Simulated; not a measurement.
in.yaml

```yaml
crystal:
  periodic: [false, false, false]
  atoms:
    - {symbol: Al, position_ang: [0.000000, -0.069282, 0.025835]}
    - {symbol: N, position_ang: [0.000000, -0.010048, -1.587051]}
    - {symbol: H, position_ang: [0.000000, 0.240895, 4.134143]}
    - {symbol: H, position_ang: [0.000000, -0.161566, -2.572928]}
basis:
  gaussian: {orbitals: cc-pVDZ}
correlation: {method: sc_nevpt2, electrons: valence, active_space: {window: {electrons: 0, orbitals: 1}}}
```

```sh
$ dft run in.yaml --threads 1 --pin off --events-out ev --progress --plain --max-ram 2393MiB
```

What does the program do with this input?

Converged. The settings were drawn as a stress test.
```
404 factors; integrals over basis functions are off by at most 1.3e-3 eV
mean field evaluation 1: about -8076.6523 eV, gradient 5.3e1 eV
mean field evaluation 2: about -8076.6542 eV, gradient 5.3e1 eV
mean field evaluation 4: about -8085.7276 eV, gradient 1.9e1 eV
mean field evaluation 8: about -8087.9448 eV, gradient 3.0e-1 eV
mean field evaluation 16: about -8083.6730 eV, gradient 1.4e1 eV
mean field evaluation 32: about -8085.6566 eV, gradient 4.5e0 eV
mean field -8087.94862826 eV, -297.2266298801 hartree, gradient 2.0e-6 eV, S^2 0.000000; 3 other end points of the search recorded, 0 dependent functions left out; unrestricted orbitals would lower it
reference -8087.94862826 eV, -297.2266298801 hartree; 11, 11 occupied and 31, 31 virtual orbitals, 404 factors
state -8087.94862826 eV, -297.2266298801 hartree
state -8087.94862826 eV, -297.2266298801 hartree; corrected -8095.46550248 eV, -297.5028699124 hartree
WARN: a failure stopped the search among other active orbitals (see `irrep_search_failure`), so a lower minimum may lie there
WARN: 1 active orbitals are nearly empty or full. The corrections depend on them more than the energy does, and are more stable in an active space without them
Total energy: -8095.46550248 eV, -297.5028699124 hartree
```

The calculation behind this (4 atoms in its input) took 0.54 s on one thread of Arm Neoverse V1. The host was shared, and the program was a development build.
